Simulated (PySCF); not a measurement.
Compound: C₃H₇O₂P.
Cartesian coordinates in Å at the GFN2-xTB level; atoms count from 1:
```xyz
13
C3H7O2P angstrom
C      2.081    0.728   -0.466
C      1.129    0.607    0.444
P     -0.001   -0.796    0.342
O      0.277   -1.742   -0.742
C     -1.717   -0.107    0.194
O     -1.875    0.333   -1.122
H      2.179   -0.017   -1.240
H      2.782    1.547   -0.475
H      0.979    1.317    1.244
H      0.023   -1.351    1.624
H     -2.438   -0.900    0.450
H     -1.877    0.748    0.853
H     -1.547   -0.366   -1.708
```

Computed, not measured: TDDFT PBE0/def2-SVPD, vertical, gas phase, core orbitals frozen in the response (PySCF 2.14.0, density-fitted response routines).

Ground-to-excited transition dipoles (e·a0, same axes as the geometry; the sign carries no meaning), for the states with f of 0.002 or more among the lowest 8:

```json
{"state": "S1", "E (eV)": "5.673", "μx": "-0.438", "μy": "-0.076", "μz": "0.099"}
{"state": "S2", "E (eV)": "6.065", "μx": "0.296", "μy": "0.101", "μz": "-0.167"}
{"state": "S4", "E (eV)": "6.747", "μx": "0.263", "μy": "0.156", "μz": "-0.114"}
{"state": "S5", "E (eV)": "7.106", "μx": "-0.145", "μy": "-0.220", "μz": "0.160"}
{"state": "S6", "E (eV)": "7.378", "μx": "0.835", "μy": "0.353", "μz": "-0.559"}
{"state": "S7", "E (eV)": "7.464", "μx": "-0.718", "μy": "-0.221", "μz": "0.221"}
{"state": "S8", "E (eV)": "7.583", "μx": "-0.301", "μy": "-0.095", "μz": "0.007"}
```

(1) Work out the oscillator strengths.

(2) Which bond between heavy atoms lies closest to the direction of the S6 transition dipole?

(3) What angle do the transition dipoles of S4 and S7 make?

(4) How is the summed strength of these states shared among x, y and z?

(5) What peak molar absorption coefficient would the strongest computed level give as a lone Gaussian band 0.4 eV wide at half height?

Results:

(1) f = (2/3) ΔE |μ|² with ΔE in hartree (27.2114 eV).

```tsv
state	|μ|² (au)	|μ| (D)	f
S1	0.207	1.16	0.029
S2	0.125	0.90	0.019
S4	0.106	0.83	0.018
S5	0.095	0.78	0.017
S6	1.134	2.71	0.205
S7	0.613	1.99	0.112
S8	0.100	0.80	0.018
```

(2) C1–C2, at 17° from it; next C2–P3 at 44°.

(3) |cos θ| = |μa·μb| / (|μa| |μb|) = 0.97, so θ ≈ 13° (taken between 0 and 90°, since the signs are arbitrary).

(4) (2/3) Σ ΔE μα² gives 0.292 for x, 0.048 for y and 0.077 for z, 0.417 in all.

(5) ε(max) = 2.175×10⁸ f / FWHM, with the width in cm⁻¹. S6: 2.175×10⁸ × 0.2051 / 3226 ≈ 14000 L mol⁻¹ cm⁻¹.

One conformer stands for the species.

Cost: the TDDFT PBE0/def2-SVPD run behind this (13 atoms in its input) took 58 s of wall time on one thread (processor not recorded).
